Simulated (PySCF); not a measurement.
Species: C3H3F3.
Numbering: `[F:1]/[CH:2]=[CH:3]/[CH:4]([F:5])[F:6]` (hydrogens: H7 on C2; H8 on C3; H9 on C4)

Structure used (PBE0-D3(BJ)/def2-SVP), in Å, numbered top down from 1:
```
atom  x, y, z in Å
F1     2.526   -0.170   -0.443
C2     1.284    0.273   -0.340
C3     0.283   -0.505    0.056
C4    -1.115   -0.001    0.173
F5    -1.569   -0.180    1.436
F6    -1.181    1.321   -0.108
H7     1.176    1.326   -0.613
H8     0.462   -1.553    0.308
H9    -1.812   -0.526   -0.506
```

Jobs on this species (9 atoms, 48 electrons) with PySCF (density fitting). Hardware of each: one thread of an Intel Xeon Platinum 8259CL at 2.50 GHz, no GPU (shared host). The host was shared with other jobs, so the times are rough. Peak memory is the resident size of the whole Python process, interpreter and libraries included.

```
                                                                 level and settings                                                          work  basis functions  SCF cycles  wall time  peak memory
delta-SCF UKS SCAN, def2-TZVP on the ionised atom, pcseg-1 elsewhere, spin-free X2C                                 ΔSCF core ionisation, 5 holes              116           ?          ?            ?
                                                 PBE0-D3(BJ)/def2-SVP, grid level 1  geometry optimisation from a GFN2-xTB start shaken at random               99           ?          ?            ?
    delta-SCF UKS SCAN, pcX-2 on the ionised atom, pcseg-1 elsewhere, spin-free X2C                                 ΔSCF core ionisation, 5 holes              130           ?          ?            ?
    delta-SCF UKS SCAN, pcX-1 on the ionised atom, pcseg-1 elsewhere, spin-free X2C                                 ΔSCF core ionisation, 5 holes              109          93       23 s     0.49 GiB
      delta-SCF UKS HF, pcX-2 on the ionised atom, pcseg-1 elsewhere, spin-free X2C                                 ΔSCF core ionisation, 5 holes              130          91       18 s     0.49 GiB
 delta-SCF UKS SCAN, pcX-2 on the ionised atom, pcseg-1 elsewhere, non-relativistic                                 ΔSCF core ionisation, 5 holes              130          95       27 s     0.49 GiB
     delta-SCF UKS PBE, pcX-2 on the ionised atom, pcseg-1 elsewhere, spin-free X2C                                 ΔSCF core ionisation, 5 holes              130          89       19 s     0.49 GiB
   delta-SCF UKS B3LYP, pcX-2 on the ionised atom, pcseg-1 elsewhere, spin-free X2C                                 ΔSCF core ionisation, 5 holes              130          81       32 s     0.49 GiB
    delta-SCF UKS PBE0, pcX-2 on the ionised atom, pcseg-1 elsewhere, spin-free X2C                                 ΔSCF core ionisation, 5 holes              130          79       30 s     0.49 GiB
```

Question: Fill in the missing figures.

Answer: 
- delta-SCF UKS SCAN, def2-TZVP on the ionised atom, pcseg-1 elsewhere, spin-free X2C; ΔSCF core ionisation, 5 holes: 25 s, 0.49 GiB, 93 SCF cycles
- PBE0-D3(BJ)/def2-SVP, grid level 1; geometry optimisation from a GFN2-xTB start shaken at random: 37 s, 0.40 GiB, 61 SCF cycles
- delta-SCF UKS SCAN, pcX-2 on the ionised atom, pcseg-1 elsewhere, spin-free X2C; ΔSCF core ionisation, 5 holes: 29 s, 0.43 GiB, 94 SCF cycles

Question: What do all jobs in the table cost together?

Answer: About 4.0 min; the longest takes about 15 % of that, and about 2.1 times as long as the shortest.
